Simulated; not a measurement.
Chalcopyrite CdSnP₂ was calculated with BLYP (plane waves, PAW).

Numerical settings: plane-wave cutoff 520 eV, 8×8×8 k mesh, Fermi–Dirac smearing 0.01 eV, scalar-relativistic PAW data made under PBE.

Shape and atoms are relaxed at each volume.

Pressure at four volumes; x = ln(V/27.848 Å³). One pressure is withheld.

| V (Å³/atom) | x | P (GPa) |
|---|---|---|
| 26.734 | -0.0408 | 2.10 |
| 27.848 | 0.0000 | -0.01 |
| 28.405 | 0.0198 | -0.90 |
| 28.962 | 0.0392 | ? |

### Question
Pass a parabola P(x) through the three rows shown, estimate the bulk modulus and its pressure derivative near zero pressure, and predict the withheld pressure.

### Answer
Slopes between the rows: (-0.01 − (2.10))/(0.0000 − (-0.0408)) = -51.72 and (-0.90 − (-0.01))/(0.0198 − (0.0000)) = -44.95 GPa. Their difference over the span 0.0606 is c = 6.77/0.0606 = 111.7 GPa, so P(x) = 2.10 + (-51.72)(x − (-0.0408)) + 111.7 (x − (-0.0408))(x − (0.0000)). At the middle row B = −dP/dx = −[-51.72 + 111.7 × 0.0408] = 47.2 GPa, and B′ = dB/dP = 2c/B = 4.7. At x = 0.0392 the parabola gives -1.69 GPa; the run gives -1.69 GPa. The Birch–Murnaghan fit to the energies at all volumes has B0 = 47.0 GPa and B′ = 4.7.

Note: the relaxation could not lower the start's symmetry, so the cell can be a saddle point above a distorted one; the bulk modulus comes from volumes at which shape and atoms were relaxed.

Spin–orbit coupling is not included.

The program is a first-principles code.
